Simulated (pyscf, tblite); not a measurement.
**Routes from H₃C–Cl + F–C:–F [singlet]**

Candidate steps break at most two bonds and form at most two. Each was searched with GFN2-xTB (tblite) first. Optimised with ωB97X-D3(BJ)/def2-SVP in PySCF. MP2 and CC: frozen core, UHF for open shells. ΔMP2 is the change of the MP2 total energy from the triple- to the quadruple-zeta basis. Energies: CCSD(T)/def2-TZVPP + ΔMP2(QZVPP), kcal/mol, from the separated reactants, singlet surface; ΔG‡ with ideal gas, 1 atm, RRHO with modes under 100 cm⁻¹ raised to 100, one conformer, R ln 2 for chiral ones without a mode under 150 cm⁻¹.

```csv
products,type,ΔE‡,ΔE,ΔG‡ 298 K,ΔG‡ 900 K,ν‡ (cm⁻¹)
F–CH(F)–CH₂–Cl,insertion,33.9,-59.2,44.2,65.2,1411i
H₃C–C(F)(F)–Cl,insertion,54.9,-64.2,65.4,85.2,801i
```

Candidates for which no direct saddle was found, with how the search ended (this doesn't prove that none exists):
- CH₂ + F–CH(F)–Cl: search ended on a saddle between other species

Plain bond fissions and candidates not yet searched are not listed, and one of them may be faster. Each barrier is that of the saddle found; lower ones may exist. The CCSD(T) − MP2 part came from the unnamed code, without density fitting, on the same reference.
